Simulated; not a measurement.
Input file for the program: R-CCSD(T)/aug-cc-pV(D+d)Z on SiH4 (SMILES [SiH4]) with ghost functions, monomers drawn apart or pushed together. Files ending in .json are basis or fitting sets from the Basis Set Exchange.

Input:
```yaml
crystal:
  periodic: [false, false, false]
  atoms:
    - {symbol: Si, position_ang: [-0.11372650, 0.34635933, 0.25170493]}
    - {symbol: H, position_ang: [1.22810016, 0.62145495, 0.80930205]}
    - {symbol: H, position_ang: [-0.01520119, 0.24655025, -1.22423471]}
    - {symbol: H, position_ang: [-1.03985490, 1.44551966, 0.60097186]}
    - {symbol: H, position_ang: [-0.62711920, -0.93334844, 0.78729461]}
basis:
  gaussian:
    orbitals: aug-cc-pV_D+d_Z.json
    ghost_atoms:
      - {symbol: C, position_ang: [-0.26775642, 0.47577814, 6.67987511]}
      - {symbol: C, position_ang: [0.23742889, -0.72229519, 6.69455147]}
      - {symbol: C, position_ang: [0.74247394, -1.91961127, 6.69630320]}
      - {symbol: H, position_ang: [0.35883371, 1.34872388, 6.53778946]}
      - {symbol: H, position_ang: [-1.33125997, 0.64046506, 6.80830371]}
      - {symbol: H, position_ang: [0.83409966, -2.48895204, 5.77843464]}
      - {symbol: H, position_ang: [1.08677242, -2.38572307, 7.61212706]}
magnetization: {spin_polarized: false}
correlation: {method: ccsd_t, electrons: outside_noble_gas}
scf: {lower_state_search: off}
```

Output:

```
Functional definition: HF
[...]
these checks for a lower state are left out or cut short: stability, starts, cluster_reference, orbital_swaps, neighbouring_geometries, increment
integrals: 0.52 GiB planned
1392 factors; integrals over basis functions are off by at most 1.3e-3 eV
mean field: 0.37 GiB planned
mean field evaluation 1: about -7924.6872 eV, gradient 9.7e0 eV
mean field evaluation 2: about -7924.6864 eV, gradient 9.7e0 eV
mean field evaluation 4: about -7925.3243 eV, gradient 3.2e-1 eV
mean field evaluation 8: about -7925.3250 eV, gradient 1.1e-5 eV
mean field -7925.32498966 eV, -291.2503213919 hartree, gradient 8.0e-7 eV, S^2 0.000000; 0 other end points of the search recorded, 0 dependent functions left out
5 core orbitals not correlated
reference -7925.32498966 eV, -291.2503213919 hartree; 4, 4 occupied and 164, 164 virtual orbitals, 1392 factors
second order -3.30687208 eV of doubles, -0.00000000 eV of singles
coupled cluster: 1.51 GiB planned
cycle   1  -3.94802736 eV  change   -6.4e-1 eV  update   5.6e-2
cycle   2  -4.17283684 eV  change   -2.2e-1 eV  update   1.9e-2
cycle   3  -4.17677017 eV  change   -3.9e-3 eV  update   4.2e-3
cycle   4  -4.17564294 eV  change    1.1e-3 eV  update   1.4e-3
cycle   5  -4.17544743 eV  change    2.0e-4 eV  update   4.0e-4
cycle   6  -4.17540310 eV  change    4.4e-5 eV  update   8.1e-5
cycle   7  -4.17540942 eV  change   -6.3e-6 eV  update   2.1e-5
cycle   8  -4.17541405 eV  change   -4.6e-6 eV  update   5.2e-6
perturbative correction -0.07876808 eV, -0.0028946736 hartree
Total energy: -7929.57917179 eV, -291.4066597015 hartree
Checks for a lower state left out: stability, starts, cluster_reference, orbital_swaps, neighbouring_geometries, increment
```

The run converged.

Cost: around 13 core-seconds (rough).
